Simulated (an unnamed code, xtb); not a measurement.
# CH4FN2−: 3 structures ranked

3 gas-phase structures of CH4FN2−, found in a search over its isomers (lower ones may exist). Each was relaxed with GFN2-xTB:

A. a singlet given by its coordinates
B. `[NH-][NH2+][CH-]F`, a singlet
C. a singlet given by its coordinates

C (Å):

```yaml
atoms:
  - { symbol: C, position_ang: [-0.4449, 1.1520, 2.1140] }
  - { symbol: F, position_ang: [-0.6631, 1.6347, 0.6506] }
  - { symbol: N, position_ang: [0.9453, 1.5474, 2.3304] }
  - { symbol: N, position_ang: [-1.2937, 2.0338, 2.9032] }
  - { symbol: H, position_ang: [1.2222, 1.1552, 3.2268] }
  - { symbol: H, position_ang: [1.0579, 2.5741, 2.4022] }
  - { symbol: H, position_ang: [-1.0853, 3.0385, 2.7615] }
  - { symbol: H, position_ang: [-2.2649, 1.8888, 2.6384] }
```

Close contacts (Å): C1–F2 1.56, C1–N3 1.46, C1–N4 1.46, N3–H5 1.02, N3–H6 1.04, N4–H7 1.04, N4–H8 1.02.

A (Å):

```xyz
8

C    -0.4055    0.5512   -2.4364
F    -1.0236    0.8904   -1.1185
N    -0.1725   -2.1840   -2.3691
N     0.4114   -0.4496   -2.5229
H    -0.4917   -2.3387   -3.3261
H    -1.0307   -2.0586   -1.8288
H     1.0417   -0.5323   -1.7360
H    -1.2247    0.6237   -3.1511
```

Close contacts (Å): C1–F2 1.49, C1–N4 1.29, N3–N4 1.84, C1–H8 1.09, N3–H5 1.02, N3–H6 1.02, N4–H7 1.01.

**Question.** Which do you expect lowest at r2SCAN-D4/def2-SVPD, and how would the others follow?

**Answer.** Calculated order at r2SCAN-D4/def2-SVPD: C (0.0), A (27.2), B (59.6) kcal/mol.

Energies above the lowest of each column, in kcal/mol:

```json
{"structure": "C", "GFN2-xTB": "0.0", "HF/STO-3G": "0.0", "r2SCAN-D4/def2-SVPD": "0.0"}
{"structure": "A", "GFN2-xTB": "14.3", "HF/STO-3G": "52.4", "r2SCAN-D4/def2-SVPD": "27.2"}
{"structure": "B", "GFN2-xTB": "53.1", "HF/STO-3G": "64.6", "r2SCAN-D4/def2-SVPD": "59.6"}
```

Every level run on C puts it lowest or level with the lowest. Some further structures that were screened fall inside this span and aren't listed. Flexible structures stand in one conformer each, not always the lowest. Frequencies (BLYP-D3(BJ)/def2-SVPD) were run for C alone.

Programs: unnamed code, xtb 6.7.1.

Wall times with 8 atoms in the input: unnamed code (10 runs), 0.08 to 46 s each. They ran on 2 threads of Arm Neoverse V1. The times give a sense of scale. The hosts were shared with other jobs. The unnamed code was a development build.
